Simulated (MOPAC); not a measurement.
**C3H4S (2-propyne-1-thiol): PM6-D3H4**

Aim: the adiabatic ionisation energy of C3H4S (2-propyne-1-thiol) at PM6-D3H4, from 2 runs. 

The calculation is run with MOPAC 23.2.5.

5 further runs of the same task are left out: 5 set aside as unsound or not needed.

## Step 1: The structure to begin with

The species is C3H4S (8 atoms), meant as a singlet with charge 0. As SMILES, `C#CCS`. All atoms were displaced at random from a relaxed shape. The run starts from this shape.

Bond lengths: C1–C2 1.210 Å, C2–C3 1.428 Å, C3–S4 1.827 Å, C1–H5 1.071 Å, C3–H6 1.117 Å, C3–H7 1.090 Å, S4–H8 1.322 Å. Angles: C1–C2–C3 177.9°, C2–C3–S4 110.1°, C2–C1–H5 178.4°, C2–C3–H6 109.2°, C2–C3–H7 110.3°, S4–C3–H6 107.9°, S4–C3–H7 111.0°, C3–S4–H8 96.4°, H6–C3–H7 108.3°.

## Step 2: A structure relaxation at PM6-D3H4

Input file mol.mop:

```
GRADIENTS GNORM=0.01 DISP CYCLES=300 MULLIK SINGLET EF PM6-D3H4 AUX(PRECISION=6) THREADS=1
job C3H4S
C#CCS
C -0.855336 1 1.538262 1 -1.115253 1
C -0.232609 1 0.758627 1 -0.431082 1
C 0.486656 1 -0.200614 1 0.343850 1
S -0.398897 1 -1.798585 1 0.342105 1
H -1.411592 1 2.245667 1 -1.696597 1
H 0.551681 1 0.155227 1 1.400451 1
H 1.500022 1 -0.315504 1 -0.042216 1
H 0.459449 1 -2.442334 1 1.115259 1
```

Launch:

```bash
$ mopac mol.mop
```

mol.out:

```text
MOPAC v23.2.5
PM6-D3H4 CALCULATION RESULTS
[...]
 *  GNORM      - EXIT WHEN GRADIENT NORM DROPS BELOW 0.010
[...]
           Empirical Formula: C3 H4 S  =     8 atoms
      MOLECULAR POINT GROUP   :   Cs
[...]
 CYCLE:     1 TIME:   0.000 TIME LEFT:  2.00D  GRAD.:    49.954 HEAT:  55.63957
[...]
 CYCLE:    81 TIME:   0.000 TIME LEFT:  2.00D  GRAD.:     0.031 HEAT:  53.97207
[...]
     SCF FIELD WAS ACHIEVED
[...]
     *    WARNING - An energy term is incorrect or missing!
     *    FINAL HEAT OF FORMATION     =     53.97207 KCAL/MOL
     *    SUM OF CONTRIBUTIONS TO HoF =     41.97207 KCAL/MOL
     *                     DIFFERENCE =     12.00000 KCAL/MOL
          TOTAL ENERGY            =       -594.71033 EV
          ELECTRONIC ENERGY       =      -1788.06088 EV
          CORE-CORE REPULSION     =       1193.35055 EV
          COSMO AREA              =        112.63 SQUARE ANGSTROMS
          COSMO VOLUME            =         97.67 CUBIC ANGSTROMS
          GRADIENT NORM           =          0.03122          =       0.01104 PER ATOM
          IONIZATION POTENTIAL    =          9.144458 EV
          HOMO LUMO ENERGIES (EV) =         -9.144  0.075
          NO. OF FILLED LEVELS    =         11
          MOLECULAR WEIGHT        =         72.1246         POINT GROUP:  Cs
[...]
                             CARTESIAN COORDINATES
   1    C       -0.870034146     1.505276033    -1.106102552
   2    C       -0.235222198     0.735415739    -0.429656928
   3    C        0.519724015    -0.177090268     0.373970798
   4    S       -0.411248513    -1.756794379     0.314860468
   5    H       -1.415721886     2.162481134    -1.686362199
   6    H        0.585556185     0.185288462     1.432014949
   7    H        1.545998747    -0.325281998    -0.050076006
   8    H        0.398995226    -2.502335881     1.094490324
           Empirical Formula: C3 H4 S  =     8 atoms
      MOLECULAR POINT GROUP   :   Cs
[...]
              NET ATOMIC CHARGES AND DIPOLE CONTRIBUTIONS
  ATOM NO.   TYPE          CHARGE      No. of ELECS.   s-Pop       p-Pop       d-Pop
    1          C          -0.226069        4.2261     1.15010     3.07597
    2          C          -0.048354        4.0484     1.10464     2.94372
    3          C          -0.255898        4.2559     1.09082     3.16508
    4          S          -0.208437        6.2084     1.92721     4.14731     0.13392
    5          H           0.199732        0.8003     0.80027
    6          H           0.179580        0.8204     0.82042
    7          H           0.179554        0.8204     0.82045
    8          H           0.179890        0.8201     0.82011
 DIPOLE           X         Y         Z       TOTAL
 POINT-CHG.     1.597    -0.037     1.046     1.910
 HYBRID        -0.019     0.356    -0.135     0.381
 SUM            1.578     0.319     0.911     1.850
[...]
 * JOB ENDED NORMALLY *
[...]
```

Wall time 0.12 s (1 thread of Intel Xeon 6975P-C (Granite Rapids), shared host).

Steps, from the record of the run:

```csv
step,energy from the first frame kept (eV),largest force (eV/Å)
0,0.0000,1.0380
4,-0.0614,0.3658
8,-0.0683,0.1098
12,-0.0706,0.0764
16,-0.0719,0.0505
20,-0.0722,0.0149
24,-0.0722,0.0105
28,-0.0723,0.0037
32,-0.0723,0.0029
36,-0.0717,0.3874
40,-0.0722,0.0218
44,-0.0723,0.0038
48,-0.0723,0.0025
52,-0.0723,0.0020
56,-0.0723,0.0012
60,-0.0723,0.0008
64,-0.0723,0.0007
68,-0.0723,0.0010
72,-0.0723,0.0008
76,-0.0723,0.0009
80,-0.0723,0.0008
```

After the run. Bond lengths: C1–C2 1.206 Å, C2–C3 1.431 Å, C3–S4 1.835 Å, C1–H5 1.033 Å, C3–H6 1.120 Å, C3–H7 1.120 Å, S4–H8 1.349 Å. Angles: C1–C2–C3 179.9°, C2–C3–S4 105.3°, C2–C1–H5 179.8°, C2–C3–H6 110.8°, C2–C3–H7 110.8°, S4–C3–H6 109.8°, S4–C3–H7 109.8°, C3–S4–H8 98.8°, H6–C3–H7 110.3°.

## Step 3: The doublet cation: a structure relaxation at PM6-D3H4

Input file input.mop:

```
PM6-D3H4 DISP CHARGE=1 CYCLES=300 GNORM=0.05 AUX(PRECISION=9) THREADS=1
C3H4S optimise

C     -0.870034 +1     1.505276 +1    -1.106103 +1
C     -0.235222 +1     0.735416 +1    -0.429657 +1
C      0.519724 +1    -0.177090 +1     0.373971 +1
S     -0.411249 +1    -1.756794 +1     0.314860 +1
H     -1.415722 +1     2.162481 +1    -1.686362 +1
H      0.585556 +1     0.185288 +1     1.432015 +1
H      1.545999 +1    -0.325282 +1    -0.050076 +1
H      0.398995 +1    -2.502336 +1     1.094490 +1
```

Launch:

```bash
$ mopac input.mop
```

input.out, shortened:

```text
MOPAC v23.2.5
PM6-D3H4 CALCULATION RESULTS
[...]
 *  GNORM      - EXIT WHEN GRADIENT NORM DROPS BELOW 0.050
[...]
           Empirical Formula: C3 H4 S  =     8 atoms
      MOLECULAR POINT GROUP   :   Cs
[...]
 CYCLE:     1 TIME:   0.008 TIME LEFT:  2.00D  GRAD.:    42.838 HEAT:  255.9441
[...]
 CYCLE:    29 TIME:   0.008 TIME LEFT:  2.00D  GRAD.:     0.035 HEAT:  254.4884
[...]
     SCF FIELD WAS ACHIEVED
[...]
     *    WARNING - An energy term is incorrect or missing!
     *    FINAL HEAT OF FORMATION     =    254.48843 KCAL/MOL
     *    SUM OF CONTRIBUTIONS TO HoF =    242.48843 KCAL/MOL
     *                     DIFFERENCE =     12.00000 KCAL/MOL
          TOTAL ENERGY            =       -586.01879 EV
          ELECTRONIC ENERGY       =      -1785.06804 EV
          CORE-CORE REPULSION     =       1199.04926 EV
          COSMO AREA              =        112.30 SQUARE ANGSTROMS
          COSMO VOLUME            =         96.89 CUBIC ANGSTROMS
          GRADIENT NORM           =          0.03518          =       0.01244 PER ATOM
          IONIZATION POTENTIAL    =         15.485440 EV
          ALPHA SOMO LUMO (EV)    =        -15.485 -6.140
          BETA  SOMO LUMO (EV)    =        -15.555 -8.160
          NO. OF ALPHA ELECTRONS  =         11
[...]
                             CARTESIAN COORDINATES
[...]
              NET ATOMIC CHARGES AND DIPOLE CONTRIBUTIONS
  ATOM NO.   TYPE          CHARGE      No. of ELECS.   s-Pop       p-Pop       d-Pop
    1          C           0.004754        3.9952     1.16720     2.82804
    2          C          -0.220892        4.2209     1.07936     3.14153
    3          C          -0.392909        4.3929     1.10272     3.29019
    4          S           0.710879        5.2891     1.88243     3.20423     0.20246
    5          H           0.223687        0.7763     0.77631
    6          H           0.256302        0.7437     0.74370
    7          H           0.256166        0.7438     0.74383
    8          H           0.162014        0.8380     0.83799
 DIPOLE           X         Y         Z       TOTAL
 POINT-CHG.     0.714    -3.818     1.774     4.270
 HYBRID         0.287     0.351     0.065     0.458
 SUM            1.001    -3.467     1.839     4.050
[...]
                    (S**2)  =    0.763026
[...]
 * JOB ENDED NORMALLY *
[...]
```

Wall time 0.08 s (1 thread of Intel Xeon 6975P-C (Granite Rapids), shared host).

The path in brief:

```csv
step,energy from the first frame kept (eV),largest force (eV/Å)
0,0.0000,1.3009
2,-0.0469,0.8903
4,-0.0558,0.2531
6,-0.0604,0.2377
8,-0.0624,0.0633
10,-0.0629,0.0575
12,-0.0630,0.0130
14,-0.0631,0.0125
16,-0.0631,0.0101
18,-0.0631,0.0092
20,-0.0631,0.0035
22,-0.0631,0.0039
24,-0.0631,0.0022
26,-0.0631,0.0017
28,-0.0631,0.0007
```

After the run. Bond lengths: C1–C2 1.207 Å, C2–C3 1.431 Å, C3–S4 1.760 Å, C1–H5 1.045 Å, C3–H6 1.142 Å, C3–H7 1.142 Å, S4–H8 1.338 Å. Angles: C1–C2–C3 177.5°, C2–C3–S4 105.9°, C2–C1–H5 179.6°, C2–C3–H6 109.6°, C2–C3–H7 109.6°, S4–C3–H6 112.9°, S4–C3–H7 113.0°, C3–S4–H8 102.8°, H6–C3–H7 105.8°.

## Step 4: Results

Level: PM6-D3H4.

```
                                                               quantity           value
                               run 1, PM6-D3H4: total energy at the end    -21.85520 Eh
                                         run 1, PM6-D3H4: dipole moment          1.85 D
                                           run 1, PM6-D3H4: HOMO energy        -9.14 eV
                                           run 1, PM6-D3H4: LUMO energy         0.07 eV
                                         run 1, PM6-D3H4: HOMO–LUMO gap         9.22 eV
                                     run 1, PM6-D3H4: dispersion energy    -1.71 kJ/mol
                                     run 1, PM6-D3H4: heat of formation   54.0 kcal/mol
                                doublet cation: total energy at the end    -21.53579 Eh
                             doublet cation: HOMO energy (over α and β)       -15.48 eV
                             doublet cation: LUMO energy (over α and β)        -8.16 eV
                                      doublet cation: dispersion energy    -1.73 kJ/mol
                                      doublet cation: heat of formation  254.5 kcal/mol
                                                   doublet cation: ⟨S²⟩           0.763
adiabatic ionisation energy (to the doublet cation, no zero-point term)        8.695 eV
```

What this shows: The adiabatic ionisation energy (to the doublet cation, no zero-point term) is 8.70 eV (839 kJ/mol). The optimisation (run 1, PM6-D3H4) took 80 steps and changed the energy by -0.072 eV. Mulliken charges (run 1, PM6-D3H4) run from -0.35 on C3 to +0.26 on H5. The optimisation (doublet cation) took 28 steps and changed the energy by -0.063 eV.
